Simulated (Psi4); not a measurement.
# [CF3]+ (SMILES F[C+](F)F): an attempt with Psi4

Aim: a single-point energy of [CF3]+.

The calculation is run with Psi4 1.11.

**1. The molecule**

The species is [CF3]+ (4 atoms), meant as a singlet with charge +1. As SMILES, `F[C+](F)F`. The coordinates come from a PBE0-D4/def2-TZVP relaxation.

Bond lengths: F1–C2 1.230 Å, C2–F3 1.230 Å, C2–F4 1.230 Å. Angles: F1–C2–F3 120.0°, F1–C2–F4 120.0°, F3–C2–F4 120.0°.

**2. The input as written**

run.py

```python
import psi4

psi4.set_memory('1600 MB')
psi4.set_num_threads(1)
psi4.set_output_file('cf3.out', False)

geom = psi4.geometry("""
1 1
F      0.698600    -0.114600     1.005400
C      0.000000     0.000000     0.000000
F     -0.609500    -0.973400    -0.439400
F     -0.089000     1.088000    -0.566000
symmetry c1
""")

psi4.set_options(dict(basis='def2-TZVPP', scf_type='df', soscf=True))

result, w = psi4.energy('tpssh', return_wfn=True)
print(f'total energy {result:.8f} hartree = {result * 27.211386:.5f} eV')
```

Command:

```console
$ python run.py
```

cf3.out:

```text
Psi4 1.11 release

   => Loading Basis Set <=

    Name: DEF2-TZVPP
    Role: ORBITAL
    Keyword: BASIS

         ---------------------------------------------------------
                                   SCF
                              RKS Reference
                        1 Threads,   1525 MiB Core
         ---------------------------------------------------------

  ==> Geometry <==

    Molecular point group: c1
    Full point group: C1

    Geometry (in Angstrom), charge = 1, multiplicity = 1:

       Center              X                  Y                   Z               Mass
    ------------   -----------------  -----------------  -----------------  -----------------
         F            0.698572464171    -0.114600000000     1.005400000000    18.998403162730
         C           -0.000027535829    -0.000000000000     0.000000000000    12.000000000000
         F           -0.609527535829    -0.973400000000    -0.439400000000    18.998403162730
         F           -0.089027535829     1.088000000000    -0.566000000000    18.998403162730

  Running in c1 symmetry.

  Rotational constants: A =      0.39125  B =      0.39120  C =      0.19561 [cm^-1]
  Rotational constants: A =  11729.33360  B =  11727.96025  C =   5864.32344 [MHz]
  Nuclear repulsion =  130.092792016670501

  Charge       = 1
  Multiplicity = 1
  Electrons    = 32
  Nalpha       = 16
  Nbeta        = 16

  ==> Algorithm <==

  SCF Algorithm Type is DF.
  DIIS enabled.
  MOM disabled.
  Fractional occupation disabled.
  Guess Type is SAD.
  Energy threshold   = 1.00e-06
  Density threshold  = 1.00e-06
  Integral threshold = 1.00e-12

  ==> Primary Basis <==

  Basis Set: DEF2-TZVPP
    Blend: DEF2-TZVPP
    Number of shells: 44
    Number of basis functions: 124
    Number of Cartesian functions: 144
    Spherical Harmonics?: true
    Max angular momentum: 3

  ==> DFT Potential <==

   => LibXC <=

    Version 7.1.2

   => Composite Functional: TPSSH <=

    TPSSh Hyb-GGA Exchange-Correlation Functional

    Deriv               =              1
    GGA                 =           TRUE
    Meta                =           TRUE

    Exchange Hybrid     =           TRUE
    MP2 Hybrid          =          FALSE

   => Exchange Functionals <=

    0.9000   Tao, Perdew, Staroverov & Scuseria

   => Exact (HF) Exchange <=

    0.1000               HF

   => Correlation Functionals <=

    1.0000   Tao, Perdew, Staroverov & Scuseria

   => LibXC Density Thresholds  <==

    XC_HYB_MGGA_XC_TPSSH:  1.00E-15

   => Molecular Quadrature <=

    Radial Scheme          =       TREUTLER
    Pruning Scheme         =           NONE
    Nuclear Scheme         =       TREUTLER

    Blocking Scheme        =         OCTREE
    BS radius alpha        =              1
    Pruning alpha          =              1
    Radial Points          =             75
    Spherical Points       =            302
    Total Points           =          87990
    Total Blocks           =            718
    Max Points             =            256
    Max Functions          =            121
    Weights Tolerance      =       1.00E-15

   => Loading Basis Set <=

    Name: (DEF2-TZVPP AUX)
    Role: JKFIT
    Keyword: DF_BASIS_SCF

  ==> Integral Setup <==

  DFHelper Memory: AOs need 0.039 GiB; user supplied 0.484 GiB.
  SCF_SUBTYPE=INCORE selected. In-core MEM_DF algorithm will be used.
  Using in-core AOs.

  ==> MemDFJK: Density-Fitted J/K Matrices <==

    J tasked:                   Yes
    K tasked:                   Yes
    wK tasked:                   No
    Memory [MiB]:               495
    Algorithm:                 Core
    Schwarz Cutoff:           1E-12
    Mask sparsity (%):       1.2097
    Fitting Condition:        1E-10

   => Auxiliary Basis Set <=

  Basis Set: (DEF2-TZVPP AUX)
    Blend: DEF2-UNIVERSAL-JKFIT
    Number of shells: 100
    Number of basis functions: 306
    Number of Cartesian functions: 368
    Spherical Harmonics?: true
    Max angular momentum: 4

  Cached 100.0% of DFT collocation blocks in 0.634 [GiB].

  Minimum eigenvalue in the overlap matrix is 1.1937046154E-03.
  Reciprocal condition number of the overlap matrix is 2.1084058125E-04.
    Using symmetric orthogonalization.

  ==> Pre-Iterations <==

  SCF Guess: Superposition of Atomic Densities via on-the-fly atomic UHF (no occupation information).

   -------------------------
    Irrep   Nso     Nmo
   -------------------------
     A        124     124
   -------------------------
    Total     124     124
   -------------------------

  ==> Iterations <==

                           Total Energy        Delta E     RMS |[F,P]|

   @DF-RKS iter SAD:  -337.82846712405876   -3.37828e+02   0.00000e+00
   @DF-RKS iter   1:  -337.33368213105848    4.94785e-01   3.21278e-03 DIIS/ADIIS
   @DF-RKS iter   2:  -337.25111404783524    8.25681e-02   5.34213e-03 DIIS/ADIIS
```

Standard output:

```text
Traceback (most recent call last):
  File "run.py", line 18, in <module>
    result, w = psi4.energy('tpssh', return_wfn=True)
RuntimeError:
Fatal Error: Vx: RKS does not support rotated V builds for MGGA's
```

Wall time 4.8 s (1 thread of Intel Xeon Platinum 8488C (Sapphire Rapids), shared host); peak memory 0.89 GiB.

**3. Reading the log**

The program stopped with an error.

The log says `Fatal Error: Vx: RKS does not support rotated V builds for MGGA's`. To mend it: soscf at its default in place of yes. The program turns down these settings as typed.
